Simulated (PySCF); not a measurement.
One ligand changed at a time: Mo(CO)5L. All species are isolated molecules in the gas phase. One relaxed conformer stands for each flexible species; it need not be the lowest. Multiplicities are imposed; where one is given, others were not computed. Strings in code marks are SMILES.

The LUMO from two functionals at the same geometries (BP86-D3(BJ)/def2-SVP), both in PySCF: PBE-D3(BJ)/def2-TZVP and B3LYP-D3(BJ)/def2-TZVP. B3LYP has the VWN-RPA correlation part, as in Gaussian. 

```
species                       PBE-D3(BJ)/def2-TZVP (eV)  B3LYP-D3(BJ)/def2-TZVP (eV)
----------------------------  -------------------------  ---------------------------
L = CO ([Mo(CO)6])                                -2.94                        -2.29
L = NH3                                           -2.93                        -2.37
L = H2O ([Mo(CO)5(H2O)])                          -3.31                        -2.75
L = CNH                                           -2.52                        -1.88
L = N2                                            -3.13                        -2.47
L = CS ([Mo(CO)5(CS)])                            -3.31                        -2.72
L = C2H4 ([Mo(CO)5(C2H4)])                        -2.67                        -2.02
L = H2S                                           -2.98                        -2.39
L = CNCH3 ([Mo(CO)5(CNCH3)])                      -2.38                        -1.75
free ligand NCH                                   -1.05                        -0.20
```

Over these rows, drawn at random from the members with no instability flagged (it was tested for open shells, ions and some series alone), PBE minus B3LYP-D3(BJ): mean -0.64 eV, from -0.84 eV to -0.56 eV.
